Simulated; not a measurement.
**One elementary step**

Start structure (CH₃FOS, closed shell), relaxed at PBE0-D4/def2-TZVP:

H1  (-0.157, -1.429, -0.251)
S2  (1.110, -1.041, -0.521)
C3  (0.857, 0.630, -0.108)
H4  (1.775, 1.224, -0.239)
O5  (-0.168, 1.140, 0.281)
H6  (-1.435, 0.127, 0.423)
F7  (-1.982, -0.651, 0.414)
(Å)

The step: CH₂OS ([O][CH][SH]) + HF → CH₂OS ([OH][CH][S]) + HF; bonds formed: H1–F7, O5–H6; bonds broken: H1–S2, H6–F7. Program: an electronic-structure code. Basis: def2-TZVPP and def2-QZVPP. Cores are frozen in the correlated methods. Extrapolation: Hartree–Fock as exp(−7.88 √X), correlation as X^−2.97. Energies below are by CCSD(T) at an estimated basis limit (MP2 extrapolated from triple and quadruple zeta, plus CCSD(T) − MP2 in triple zeta).

(1) What are the electronic barrier and the energy of the step, from the start structure to the end structure? (Judge from chemistry; the value comes from the calculation.)

No T1 diagnostic of these runs exceeds 0.019.

Answers

(1) The calculation gives: Barrier 0.573 eV; step energy 0.028 eV (uphill); reverse barrier, their difference, 0.545 eV. Barrier and step energy count from the start structure, the reverse barrier from the end structure.

The saddle point: One imaginary mode of 1250i cm⁻¹.
```csv
pair,start (Å),saddle (Å),end (Å)
H1–F7,2.09,1.27,0.96
O5–H6,1.63,1.17,0.99
H1–S2,1.35,1.53,2.04
H6–F7,0.95,1.18,1.71
```

Zero-point energy (harmonic, PBE0-D4): ZPE is 1.129 eV at the start and 1.049 eV at the saddle, so the barrier goes from 0.573 to 0.494 eV.

Labels in which every atom is bracketed show which atoms are joined, not bond orders.

For scale, one of the runs: CCSD(T)/def2-TZVPP, 177 basis functions, launched by `dft run in.yaml --threads 2 --pin off --events-out ev --progress --plain --max-ram 4352MiB`. Time: 41 s of wall clock on 2 CPU threads of an Arm Neoverse V2; the host was shared. Peak host memory: 1.7 GiB.
